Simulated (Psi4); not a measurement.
# C3H5NO (methoxyacetonitrile) at M06-L/cc-pVDZ

What is the vertical ionisation energy of C3H5NO (methoxyacetonitrile) at M06-L/cc-pVDZ? 

The calculation is run with Psi4 1.11.

## (1) The system as given

The species is C3H5NO (10 atoms), typed as a singlet with charge 0. SMILES: `COCC#N`. Geometry: relaxed at PBE0-D4/def2-TZVP.

Bond lengths: C1–O2 1.406 Å, O2–C3 1.395 Å, C3–C4 1.459 Å, C4–N5 1.148 Å, C1–H6 1.098 Å, C1–H7 1.089 Å, C1–H8 1.098 Å, C3–H9 1.101 Å, C3–H10 1.101 Å. Some angles: C1–O2–C3 111.6°, O2–C3–C4 109.6°, C3–C4–N5 178.2°, O2–C1–H6 111.4°, O2–C1–H7 107.0°, O2–C1–H8 111.4°, O2–C3–H9 111.7°, O2–C3–H10 111.7°, C4–C3–H9 108.2°, C4–C3–H10 108.2°.

## (2) Energy and forces at M06-L/cc-pVDZ

input.dat reads:

```
memory 1.6 GB

molecule {
  0 1
  C      0.002500    -0.162100    -1.509400
  O      0.669600    -0.111300    -0.272700
  C     -0.217300     0.116000     0.780100
  C      0.518300     0.160200     2.039200
  N      1.066300     0.200800     3.047400
  H     -0.510800     0.783800    -1.727000
  H      0.758500    -0.341100    -2.272200
  H     -0.733400    -0.976600    -1.534700
  H     -0.975100    -0.679200     0.851800
  H     -0.753400     1.070000     0.660800
  symmetry c1
}

set {
  basis cc-pVDZ
  puream true
  e_convergence 1e-09
  d_convergence 1e-08
  scf_type pk
  dft_radial_points 99
  dft_spherical_points 590
}

result, w = gradient('m06-l', return_wfn=True)
```

Command:

```
$ psi4 input.dat output.dat -n 1
```

output.dat (excerpt; [...] marks lines left out):

```text
[...]
  Running in c1 symmetry.
[...]
  Nuclear repulsion =  157.940046966713766
[...]
  Multiplicity = 1
[...]
  Nalpha       = 19
  Nbeta        = 19
[...]
    Number of basis functions: 95
[...]
   @RKS iter   1:  -246.97392727404588   -4.36902e-01   7.45467e-03 DIIS/ADIIS
[...]
   @RKS iter  13:  -247.24126523131326   -2.84217e-13   3.67601e-09 DIIS
[...]
    Orbital Energies [Eh]
    ---------------------
    Doubly Occupied:
       1A    -19.006353     2A    -14.186373     3A    -10.159900
       4A    -10.120410     5A    -10.099780     6A     -1.048078
       7A     -0.872108     8A     -0.742946     9A     -0.648075
      10A     -0.511418    11A     -0.484837    12A     -0.474152
      13A     -0.400339    14A     -0.398196    15A     -0.328698
      16A     -0.320835    17A     -0.311952    18A     -0.309942
      19A     -0.248669
[...]
  @RKS Final Energy:  -247.24126523131326
   => Energetics <=
    Nuclear Repulsion Energy =            157.9400469667137656
    One-Electron Energy =                -647.0864117087373870
    Two-Electron Energy =                 275.5214070783324587
    DFT Exchange-Correlation Energy =     -33.6163075676221297
    Empirical Dispersion Energy =           0.0000000000000000
    VV10 Nonlocal Energy =                  0.0000000000000000
    Total Energy =                       -247.2412652313132639
[...]
 Multipole Moments:
 ------------------------------------------------------------------------------------
     Multipole            Electronic (a.u.)      Nuclear  (a.u.)        Total (a.u.)
 ------------------------------------------------------------------------------------
 L = 1.  Multiply by 2.5417464519 to convert [e a0] to [Debye]
 Dipole X            :          2.7512852           -3.8613703           -1.1100851
 Dipole Y            :          0.2738415           -0.2842285           -0.0103870
 Dipole Z            :          5.6963996           -7.0790636           -1.3826640
 Magnitude           :                                                    1.7731769
[...]
  -Total Gradient:
     Atom            X                  Y                   Z
    ------   -----------------  -----------------  -----------------
       1       -0.000854817578    -0.000319232368    -0.004006221567
       2       -0.007374031935     0.001032035630     0.000801662424
       3       -0.003728601454     0.000211746909    -0.002343015929
       4        0.019729489257     0.001484548468     0.036548341073
       5       -0.020065943278    -0.001460592319    -0.036686546630
       6        0.002768041966    -0.003630857371     0.001866107387
       7       -0.002619373779     0.000645230230     0.002931970920
       8        0.003619738535     0.003138558046     0.001113083404
       9        0.004683875219     0.002822089832    -0.000491442955
      10        0.003830903211    -0.003925454347     0.000236476120
[...]
```

It took 74 s on 1 thread of AMD EPYC 7R43 (Zen 3), shared host; peak memory 0.89 GiB.

## (3) The doublet cation

run.py reads:

```python
import psi4

psi4.set_memory('1600 MB')
psi4.set_num_threads(1)
psi4.set_output_file('run.log', False)

geom = psi4.geometry("""
1 2
C      0.002500    -0.162100    -1.509400
O      0.669600    -0.111300    -0.272700
C     -0.217300     0.116000     0.780100
C      0.518300     0.160200     2.039200
N      1.066300     0.200800     3.047400
H     -0.510800     0.783800    -1.727000
H      0.758500    -0.341100    -2.272200
H     -0.733400    -0.976600    -1.534700
H     -0.975100    -0.679200     0.851800
H     -0.753400     1.070000     0.660800
symmetry c1
no_reorient
no_com
""")

psi4.set_options({
    'basis': 'cc-pVDZ',
    'reference': 'uks',
    'puream': True,
    'e_convergence': 1e-09,
    'd_convergence': 1e-08,
    'scf_type': 'pk',
    'dft_radial_points': 99,
    'dft_spherical_points': 590,
    'maxiter': 200,
})

e_tot, wfn = psi4.gradient("m06-l", return_wfn=True)
psi4.oeprop(wfn, "LOWDIN_CHARGES", "QUADRUPOLE", "MAYER_INDICES")
print('gradient / Eh bohr^-1')
print(e_tot.np.round(6))
print(f'energy = {wfn.energy():.10f} Eh')
```

Command:

```
$ python run.py
```

run.log (excerpt; [...] marks lines left out):

```text
[...]
  Running in c1 symmetry.
[...]
  Nuclear repulsion =  157.940046966713766
[...]
  Multiplicity = 2
[...]
  Nalpha       = 19
  Nbeta        = 18
[...]
    Number of basis functions: 95
[...]
   @UKS iter   1:  -246.64098457705288   -1.03959e-01   6.77380e-03 ADIIS/DIIS
[...]
   @UKS iter  18:  -246.86353179031624   -1.28182e-11   4.97611e-09 DIIS
[...]
   @S^2 Observed:                7.536181125E-01
[...]
    Orbital Energies [Eh]
    ---------------------
    Alpha Occupied:
       1A    -19.362271     2A    -14.419489     3A    -10.416960
       4A    -10.359991     5A    -10.324955     6A     -1.372880
       7A     -1.102150     8A     -1.004219     9A     -0.903262
      10A     -0.775871    11A     -0.758269    12A     -0.756421
      13A     -0.653702    14A     -0.653596    15A     -0.588532
      16A     -0.568352    17A     -0.537799    18A     -0.536005
      19A     -0.532900
    Alpha Virtual:
      20A     -0.246410    21A     -0.215595    22A     -0.151944
      23A     -0.120144    24A     -0.112070    25A     -0.098953
[...]
  @UKS Final Energy:  -246.86353179031624
   => Energetics <=
    Nuclear Repulsion Energy =            157.9400469667137656
    One-Electron Energy =                -637.4208263155234135
    Two-Electron Energy =                 265.8417639982762921
    DFT Exchange-Correlation Energy =     -33.2245164397829029
    Empirical Dispersion Energy =           0.0000000000000000
    VV10 Nonlocal Energy =                  0.0000000000000000
    Total Energy =                       -246.8635317903162445
[...]
  -Total Gradient:
     Atom            X                  Y                   Z
    ------   -----------------  -----------------  -----------------
       1       -0.015854542736     0.004261865629     0.020571223533
       2        0.019915622499    -0.002003168030     0.004671211138
       3       -0.030580185262     0.000229197356    -0.033426402828
       4        0.035005663666     0.001804921017     0.057258843829
       5       -0.028164971834    -0.002163862448    -0.052546184396
       6        0.004413810739    -0.004240569979    -0.002781088170
       7       -0.003015164357     0.000485872587     0.001006355305
       8        0.005237542285     0.002324969907    -0.003508856197
       9        0.007071097999     0.003958347795     0.003910045855
      10        0.005977465529    -0.004658575943     0.004843652287
[...]
```

Standard output:

```text
gradient / Eh bohr^-1
[[-0.015855  0.004262  0.020571]
 [ 0.019916 -0.002003  0.004671]
 [-0.03058   0.000229 -0.033426]
 [ 0.035006  0.001805  0.057259]
 [-0.028165 -0.002164 -0.052546]
 [ 0.004414 -0.004241 -0.002781]
 [-0.003015  0.000486  0.001006]
 [ 0.005238  0.002325 -0.003509]
 [ 0.007071  0.003958  0.00391 ]
 [ 0.005977 -0.004659  0.004844]]
energy = -246.8635317903 Eh
```

It took 2.4 min on 1 thread of AMD EPYC 7R43 (Zen 3), shared host; peak memory 0.89 GiB.

## (4) Summary of results

At M06-L/cc-pVDZ:

| quantity | value |
| --- | --- |
| singlet C3H5NO: total energy | -247.24127 Eh |
| singlet C3H5NO: dipole moment | 4.51 D |
| singlet C3H5NO: HOMO energy | -6.77 eV |
| singlet C3H5NO: LUMO energy | -0.36 eV |
| singlet C3H5NO: HOMO–LUMO gap | 6.40 eV |
| singlet C3H5NO: largest force on an atom | 2.152 eV/Å |
| doublet cation: total energy | -246.86353 Eh |
| doublet cation: HOMO energy (highest over α and β) | -14.27 eV |
| doublet cation: LUMO energy (lowest over α and β) | -13.57 eV |
| doublet cation: ⟨S²⟩ | 0.754 |
| doublet cation: largest force on an atom | 3.452 eV/Å |
| vertical ionisation energy (to the doublet cation) | 10.279 eV |

**Reading.** The vertical ionisation energy comes to 10.28 eV (992 kJ/mol). The largest force (singlet C3H5NO) is 2.15 eV/Å: the shape isn't a stationary point for this species at this level. −ε(HOMO) before ionisation, 6.77 eV, is 3.51 eV below this ionisation energy.
